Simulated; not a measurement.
How the equilibrium volume per atom of chalcopyrite CuGaS2 moves with the method

No measured value is used here.

Question: Put these levels in order of the equilibrium volume per atom that they give for chalcopyrite CuGaS2, smallest first: BLYP, PBE, rVV10, r²SCAN, r²SCAN-D4.

Answer: r²SCAN-D4 (18.35 Å³/atom), r²SCAN (18.59 Å³/atom), PBE (19.18 Å³/atom), rVV10 (19.41 Å³/atom), BLYP (20.38 Å³/atom)

Cutoffs differ between the levels. The program's density-functional and Hartree–Fock values are scalar-relativistic unless marked +SOC, with PAW data made under PBE.
